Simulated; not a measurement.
Basis-set extrapolation for ClNO₂, SMILES `O=[N+]([O-])Cl` (PBE0-D4/def2-TZVP geometry, frozen core, the Gaussian-basis code of the program). Multiplicity 1, RHF reference.

```json
{"": "HF", "cc-pV(T+d)Z": "-663.596833", "cc-pV(Q+d)Z": "-663.616622"}
{"": "MP2 correlation", "cc-pV(T+d)Z": "-0.886422", "cc-pV(Q+d)Z": "-0.955864"}
{"": "CCSD(T) correlation", "cc-pV(T+d)Z": "-0.928496", "cc-pV(Q+d)Z": "-0.995782"}
```

Energies in hartree. Use E(X) = E(∞) + A·exp(−5.46·√X) for Hartree–Fock and E(X) = E(∞) + B·X^(−3.05) for correlation, with X = 3 and 4.

**Question.** What is the CCSD(T) energy at the basis-set limit?

**Answer.** HF limit: -663.616622 + (-0.019789) × 0.30130 = -663.62258. Correlation limit: -0.995782 + (-0.067286) × 0.71189 = -1.04368. Total: -664.66626 hartree, 370.0 kJ/mol below CCSD(T)/cc-pV(T+d)Z.

Wall-clock times of runs on this molecule (4 atoms): CCSD(T)/cc-pV(T+d)Z single point, 7.5 s; PBE0-D4/def2-TZVP vibrational analysis, 19 s. They ran on 2 threads of AMD EPYC 7R13. The hosts were shared, so the times are rough. The program was a development build.
